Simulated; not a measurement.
The input, for the program:

```yaml
crystal:
  periodic: [false, false, false]
  atoms:
    - {symbol: C, position_ang: [0.000000, -0.100742, 0.491542]}
    - {symbol: Li, position_ang: [0.000000, -0.100742, -1.417473]}
    - {symbol: H, position_ang: [0.000000, 2.871090, 2.747330]}
    - {symbol: H, position_ang: [0.000000, -0.976902, 1.156597]}
basis:
  gaussian: {orbitals: 6-31G}
magnetization: {spin_polarized: false, initial_magnetization: 1}
correlation: {method: ccsdtq, electrons: outside_noble_gas}
```

```sh
$ dft run in.yaml --threads 1 --pin off --events-out ev --progress --plain --max-ram 2393MiB
```

The program prints:

```
490 factors; integrals over basis functions are off by at most 1.9e-7 eV
mean field evaluation 1: about -1253.0118 eV, gradient 1.2e1 eV
mean field evaluation 2: about -1253.0252 eV, gradient 1.2e1 eV
mean field evaluation 4: about -1256.1527 eV, gradient 1.3e1 eV
mean field evaluation 8: about -1257.0669 eV, gradient 3.1e-1 eV
mean field evaluation 16: about -1257.0670 eV, gradient 1.4e-6 eV
mean field evaluation 32: about -1256.6159 eV, gradient 9.4e-4 eV
mean field evaluation 64: about -1257.0670 eV, gradient 1.2e-6 eV
mean field evaluation 96: about -1256.8298 eV, gradient 1.2e0 eV
mean field evaluation 128: about -1256.9335 eV, gradient 3.2e0 eV
mean field evaluation 160: about -1256.5937 eV, gradient 1.6e0 eV
...
mean field -1257.06704416 eV, -46.1963618021 hartree, gradient 1.4e-6 eV, S^2 0.750000; 12 other end points of the search recorded, 0 dependent functions left out
...
determinant -1257.06704416 eV, -46.1963618021 hartree, with singles and doubles -1259.50507130 eV, -46.2859576470 hartree
determinant -1256.61586197 eV, -46.1797811625 hartree, with singles and doubles -1259.09973597 eV, -46.2710618484 hartree
determinant -1254.72096454 eV, -46.1101449666 hartree, with singles and doubles -1259.94654783 eV, -46.3021816104 hartree
determinant -1253.64438767 eV, -46.0705814963 hartree, with singles and doubles -1258.43808318 eV, -46.2467465570 hartree
determinant -1257.06704416 eV, -46.1963618021 hartree, with singles and doubles -1259.51072279 eV, -46.2861653355 hartree
determinant -1257.06704416 eV, -46.1963618021 hartree, with singles and doubles -1259.53387590 eV, -46.2870161965 hartree
determinant -1254.72096454 eV, -46.1101449666 hartree, with singles and doubles -1260.90875825 eV, -46.3375421912 hartree
...
determinant -1253.30132543 eV, -46.0579741915 hartree, with singles and doubles -1259.65707442 eV, -46.2915436586 hartree
determinant -1253.30132543 eV, -46.0579741915 hartree, with singles and doubles -1260.91080799 eV, -46.3376175175 hartree
unrestricted determinant -1259.00913609 eV, -46.2677323642 hartree, S^2 1.7671
2 core orbitals not correlated: weight in the atoms' cores, before any rotation towards them, 1.000 or more for the frozen orbitals, at most 0.000 for the correlated occupied ones
reference -1254.72096455 eV, -46.1101449667 hartree; 4, 3 occupied and 16, 17 virtual orbitals, 490 factors
second order -3.36805013 eV of doubles, -0.02935346 eV of singles
...
cycle  93  -6.25941565 eV  change    9.6e-4 eV  update   3.4e-4
cycle  94  -6.25890780 eV  change    5.1e-4 eV  update   1.2e-4
cycle  95  -6.25888913 eV  change    1.9e-5 eV  update   1.5e-5
cycle  96  -6.25864891 eV  change    2.4e-4 eV  update   1.1e-5
cycle  97  -6.25887982 eV  change   -2.3e-4 eV  update   4.2e-5
cycle  98  -6.25883989 eV  change    4.0e-5 eV  update   8.5e-6
cycle  99  -6.25884146 eV  change   -1.6e-6 eV  update   5.7e-7
cycle 100  -6.25884204 eV  change   -5.8e-7 eV  update   3.9e-7
cycle 101  -6.25883969 eV  change    2.3e-6 eV  update   4.5e-7
cycle 102  -6.25884019 eV  change   -5.0e-7 eV  update   1.8e-7
WARN: these amplitudes may be one of several solutions (largest doubles amplitude 0.50, level shift 2.09 eV)
Total energy: -1260.97980473 eV, -46.3401531012 hartree
```

The determinant lies 2.35 eV above the lowest one of its kind in the log. The T1 diagnostic is 0.225, too large for the energy to be relied on.

For the same geometry and basis full CI lies 0.0 meV lower. By full CI's occupations no single determinant describes the state well. The program flagged this run's energy as in doubt.

Ran on 1 thread of Arm Neoverse V1, shared host: 91 s wall, 0.24 GiB peak host memory.
